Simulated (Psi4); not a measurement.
# CH4O2 (methanediol): B3LYP/aug-cc-pVDZ

Aim: the vertical electron affinity of CH4O2 (methanediol) at B3LYP/aug-cc-pVDZ, from 2 runs. Input form: a QCSchema input.

The results are computed with Psi4 1.11.

### Step 1. The structure to begin with

CH4O2 has 7 atoms, charge 0, and is taken as a singlet. SMILES: `OCO`. Geometry: relaxed at PBE0-D4/def2-TZVP. This is one conformer, not always the lowest.

Bond lengths: O1–C2 1.396 Å, C2–O3 1.396 Å, O1–H4 0.962 Å, C2–H5 1.095 Å, C2–H6 1.095 Å, O3–H7 0.962 Å. Angles: O1–C2–O3 112.9°, O1–C2–H5 112.0°, O1–C2–H6 105.2°, O3–C2–H5 105.2°, O3–C2–H6 112.0°, C2–O1–H4 107.9°, C2–O3–H7 107.9°, H5–C2–H6 109.5°.

### Step 2. Energy and gradient at B3LYP/aug-cc-pVDZ

The input, input.json:

```json
{
  "schema_name": "qcschema_input",
  "schema_version": 1,
  "molecule": {
    "schema_name": "qcschema_molecule",
    "schema_version": 2,
    "symbols": ["O", "C", "O", "H", "H", "H", "H"],
    "geometry": [-1.95938143, 1.05202943, 0.59830619, -0.16497309, -0.75044804, -0.10510657, 2.24968116, 0.2684167, -0.41337759, -2.0630896, 2.28694656, -0.73217439, -0.62062385, -1.62960532, -1.92192706, -0.21726181, -2.18185889, 1.38809832, 2.77568642, 0.95453846, 1.18616219],
    "molecular_charge": 0,
    "molecular_multiplicity": 1,
    "fix_symmetry": "c1",
    "fix_com": true,
    "fix_orientation": true
  },
  "driver": "gradient",
  "model": {
    "method": "b3lyp",
    "basis": "aug-cc-pVDZ"
  },
  "keywords": {
    "reference": "rks",
    "puream": true,
    "e_convergence": 1e-09,
    "d_convergence": 1e-08,
    "scf_type": "pk",
    "dft_radial_points": 99,
    "dft_spherical_points": 590
  }
}
```

Command:

```bash
psi4 --qcschema input.json -n 1 --memory 2200MB
```

stdout:

```text
[...]
  Running in c1 symmetry.
[...]
  Nuclear repulsion =   81.844903153130929
[...]
  Multiplicity = 1
[...]
  Nalpha       = 13
  Nbeta        = 13
[...]
    Number of basis functions: 105
[...]
   @RKS iter   1:  -190.71063913640648   -2.34907e-01   7.71743e-03 ADIIS/DIIS
[...]
   @RKS iter  11:  -190.98595016672394   -3.06954e-12   2.88009e-09 DIIS
[...]
    Orbital Energies [Eh]
    ---------------------
    Doubly Occupied:
       1A    -19.165148     2A    -19.165147     3A    -10.286401
       4A     -1.081891     5A     -1.014980     6A     -0.687323
       7A     -0.573219     8A     -0.487791     9A     -0.472158
      10A     -0.428947    11A     -0.340122    12A     -0.327577
      13A     -0.298381
[...]
  @RKS Final Energy:  -190.98595016672394
   => Energetics <=
    Nuclear Repulsion Energy =             81.8449031531309288
    One-Electron Energy =                -422.9968335506486596
    Two-Electron Energy =                 169.6708114717518470
    DFT Exchange-Correlation Energy =     -19.5048312409580547
    Empirical Dispersion Energy =           0.0000000000000000
    VV10 Nonlocal Energy =                  0.0000000000000000
    Total Energy =                       -190.9859501667239385
[...]
 Multipole Moments:
 ------------------------------------------------------------------------------------
     Multipole            Electronic (a.u.)      Nuclear  (a.u.)        Total (a.u.)
 ------------------------------------------------------------------------------------
 L = 1.  Multiply by 2.5417464519 to convert [e a0] to [Debye]
 Dipole X            :         -1.1982736            1.2072705            0.0089969
 Dipole Y            :         -5.4499109            5.4909016            0.0409907
 Dipole Z            :         -0.7632049            0.7689484            0.0057436
 Magnitude           :                                                    0.0423576
[...]
  -Total Gradient:
     Atom            X                  Y                   Z
    ------   -----------------  -----------------  -----------------
       1        0.006764339403    -0.004641824023    -0.004901072086
       2        0.001916086912     0.008724590635     0.001225244395
       3       -0.008343742221    -0.002551847533     0.003890543576
       4        0.001269783449    -0.003802670596     0.002622867393
       5        0.000918867484     0.001643654375     0.003521548798
       6        0.000044369628     0.002738662405    -0.002910375005
       7       -0.002569000042    -0.002107361674    -0.003448308216
[...]
```

The result, in JSON:

```text
{
 "driver": "gradient",
 "model": {
  "method": "b3lyp",
  "basis": "aug-cc-pVDZ"
 },
 "success": true,
 "return_result": [0.006764339402797803, -0.004641824023017466, -0.004901072085865987, 0.0019160869115685021, 0.008724590634946516, 0.0012252443945190965, -0.008343742220630723, -0.002551847533008158, 0.0038905435758119222, 0.001269783449045627, -0.0038026705957801554, 0.0026228673930441815, 0.0009188674838758668, 0.0016436543750801558, 0.0035215487984343735, 4.4369628064207245e-05, 0.0027386624049126618, -0.0029103750045554183, -0.0025690000419709563, -0.002107361673983163, -0.0034483082157028],
 "properties": {
  "calcinfo_nbasis": 105,
  "calcinfo_nmo": 105,
  "calcinfo_nalpha": 13,
  "calcinfo_nbeta": 13,
  "calcinfo_natom": 7,
  "nuclear_repulsion_energy": 81.84490315313093,
  "return_energy": -190.98595016672394,
  "return_gradient": [0.006764339402797803, -0.004641824023017466, -0.004901072085865987, 0.0019160869115685021, 0.008724590634946516, 0.0012252443945190965, -0.008343742220630723, -0.002551847533008158, 0.0038905435758119222, 0.001269783449045627, -0.0038026705957801554, 0.0026228673930441815, 0.0009188674838758668, 0.0016436543750801558, 0.0035215487984343735, 4.4369628064207245e-05, 0.0027386624049126618, -0.0029103750045554183, -0.0025690000419709563, -0.002107361673983163, -0.0034483082157028],
  "scf_one_electron_energy": -422.99683355064866,
  "scf_two_electron_energy": 169.67081147175185,
  "scf_xc_energy": -19.504831240958055,
  "scf_dipole_moment": [0.008996904442055254, 0.040990673395000066, 0.005743571676260495],
  "scf_total_energy": -190.98595016672394,
  "scf_total_gradient": [0.006764339402797803, -0.004641824023017466, -0.004901072085865987, 0.0019160869115685021, 0.008724590634946516, 0.0012252443945190965, -0.008343742220630723, -0.002551847533008158, 0.0038905435758119222, 0.001269783449045627, -0.0038026705957801554, 0.0026228673930441815, 0.0009188674838758668, 0.0016436543750801558, 0.0035215487984343735, 4.4369628064207245e-05, 0.0027386624049126618, -0.0029103750045554183, -0.0025690000419709563, -0.002107361673983163, -0.0034483082157028],
  "scf_iterations": 11
 }
}
```

It took 20 s on 1 thread of Intel Xeon 6975P-C (Granite Rapids), shared host; peak memory 1.1 GiB.

### Step 3. The doublet anion, same level

The input, job.json:

```json
{
  "schema_name": "qcschema_input",
  "schema_version": 1,
  "molecule": {
    "schema_name": "qcschema_molecule",
    "schema_version": 2,
    "symbols": ["O", "C", "O", "H", "H", "H", "H"],
    "geometry": [-1.95938143, 1.05202943, 0.59830619, -0.16497309, -0.75044804, -0.10510657, 2.24968116, 0.2684167, -0.41337759, -2.0630896, 2.28694656, -0.73217439, -0.62062385, -1.62960532, -1.92192706, -0.21726181, -2.18185889, 1.38809832, 2.77568642, 0.95453846, 1.18616219],
    "molecular_charge": -1,
    "molecular_multiplicity": 2,
    "fix_symmetry": "c1"
  },
  "driver": "gradient",
  "model": {
    "method": "b3lyp",
    "basis": "aug-cc-pVDZ"
  },
  "keywords": {
    "reference": "uks",
    "puream": true,
    "e_convergence": 1e-09,
    "d_convergence": 1e-08,
    "scf_type": "pk",
    "dft_radial_points": 99,
    "dft_spherical_points": 590,
    "maxiter": 100
  }
}
```

Command:

```bash
psi4 --qcschema job.json -n 1 --memory 2200MB
```

stdout, shortened:

```text
[...]
  Running in c1 symmetry.
[...]
  Nuclear repulsion =   81.844903153130929
[...]
  Multiplicity = 2
[...]
  Nalpha       = 14
  Nbeta        = 13
[...]
    Number of basis functions: 105
[...]
   @UKS iter   1:  -190.46922690501430    6.50557e-03   9.19522e-03 ADIIS/DIIS
[...]
   @UKS iter  15:  -190.96648666315596   -9.20863e-12   2.71491e-09 DIIS
[...]
   @S^2 Observed:                7.500780483E-01
[...]
  @UKS Final Energy:  -190.96648666315596
   => Energetics <=
    Nuclear Repulsion Energy =             81.8449031531309288
    One-Electron Energy =                -426.7102467342000409
    Two-Electron Energy =                 173.4734009791655183
    DFT Exchange-Correlation Energy =     -19.5745440612523609
    Empirical Dispersion Energy =           0.0000000000000000
    VV10 Nonlocal Energy =                  0.0000000000000000
    Total Energy =                       -190.9664866631559619
[...]
 Multipole Moments:
 ------------------------------------------------------------------------------------
     Multipole            Electronic (a.u.)      Nuclear  (a.u.)        Total (a.u.)
 ------------------------------------------------------------------------------------
 L = 1.  Multiply by 2.5417464519 to convert [e a0] to [Debye]
 Dipole X            :          0.0578576           -0.1665352           -0.1086776
 Dipole Y            :          0.2630278           -0.7575102           -0.4944824
 Dipole Z            :          0.0368537           -0.1060932           -0.0692395
 Magnitude           :                                                    0.5109969
[...]
  -Total Gradient:
     Atom            X                  Y                   Z
    ------   -----------------  -----------------  -----------------
       1        0.008230417154    -0.001448346007    -0.008972173449
       2        0.001516727312     0.006907219110     0.000970648595
       3       -0.008597431277    -0.000229003087     0.008734143764
       4        0.001568716929    -0.006889789556     0.006581487874
       5        0.001441858552     0.001971245780     0.003873205924
       6       -0.000276151685     0.003332102542    -0.003132988640
       7       -0.003883440264    -0.003640261209    -0.008053880249
[...]
```

The result, in JSON:

```text
{
 "driver": "gradient",
 "model": {
  "method": "b3lyp",
  "basis": "aug-cc-pVDZ"
 },
 "success": true,
 "return_result": [0.008230417154324834, -0.0014483460065293913, -0.008972173448519749, 0.001516727311990304, 0.006907219110169505, 0.0009706485954678263, -0.008597431277408252, -0.00022900308689156185, 0.008734143764466185, 0.0015687169285309027, -0.0068897895561313705, 0.0065814878735198645, 0.0014418585515351516, 0.001971245780374803, 0.0038732059239994093, -0.0002761516854124773, 0.003332102541804688, -0.0031329886395234374, -0.0038834402637597104, -0.003640261208977133, -0.008053880248895473],
 "properties": {
  "calcinfo_nbasis": 105,
  "calcinfo_nmo": 105,
  "calcinfo_nalpha": 14,
  "calcinfo_nbeta": 13,
  "calcinfo_natom": 7,
  "nuclear_repulsion_energy": 81.84490315313093,
  "return_energy": -190.96648666315596,
  "return_gradient": [0.008230417154324834, -0.0014483460065293913, -0.008972173448519749, 0.001516727311990304, 0.006907219110169505, 0.0009706485954678263, -0.008597431277408252, -0.00022900308689156185, 0.008734143764466185, 0.0015687169285309027, -0.0068897895561313705, 0.0065814878735198645, 0.0014418585515351516, 0.001971245780374803, 0.0038732059239994093, -0.0002761516854124773, 0.003332102541804688, -0.0031329886395234374, -0.0038834402637597104, -0.003640261208977133, -0.008053880248895473],
  "scf_one_electron_energy": -426.71024673420004,
  "scf_two_electron_energy": 173.47340097916552,
  "scf_xc_energy": -19.57454406125236,
  "scf_dipole_moment": [-0.10867760942445381, -0.4944824209764659, -0.06923946791554647],
  "scf_total_energy": -190.96648666315596,
  "scf_total_gradient": [0.008230417154324834, -0.0014483460065293913, -0.008972173448519749, 0.001516727311990304, 0.006907219110169505, 0.0009706485954678263, -0.008597431277408252, -0.00022900308689156185, 0.008734143764466185, 0.0015687169285309027, -0.0068897895561313705, 0.0065814878735198645, 0.0014418585515351516, 0.001971245780374803, 0.0038732059239994093, -0.0002761516854124773, 0.003332102541804688, -0.0031329886395234374, -0.0038834402637597104, -0.003640261208977133, -0.008053880248895473],
  "scf_iterations": 15
 }
}
```

Wall time 35 s (1 thread of Intel Xeon 6975P-C (Granite Rapids), shared host); peak memory 1.1 GiB.

### Step 4. Results

Level: B3LYP/aug-cc-pVDZ.

| quantity | value |
| --- | --- |
| singlet CH4O2: total energy | -190.98595 Eh |
| singlet CH4O2: dipole moment | 0.11 D |
| singlet CH4O2: HOMO energy | -8.12 eV |
| singlet CH4O2: LUMO energy | -0.42 eV |
| singlet CH4O2: HOMO–LUMO gap | 7.70 eV |
| singlet CH4O2: largest force on an atom | 0.491 eV/Å |
| doublet anion: total energy | -190.96649 Eh |
| doublet anion: HOMO energy (highest over α and β) | 1.55 eV |
| doublet anion: LUMO energy (lowest over α and β) | 2.37 eV |
| doublet anion: ⟨S²⟩ | 0.750 |
| doublet anion: largest force on an atom | 0.630 eV/Å |
| vertical electron affinity (to the doublet anion) | -0.530 eV |

**Reading.** The anion lies 0.53 eV (12.2 kcal/mol) above the neutral: the electron isn't bound at this level, and such a value depends on the basis. The largest force (singlet CH4O2) is 0.49 eV/Å: the shape isn't a stationary point for this species at this level. The HOMO (doublet anion) lies at positive energy, 1.55 eV; only total energies tell whether the electron is bound.
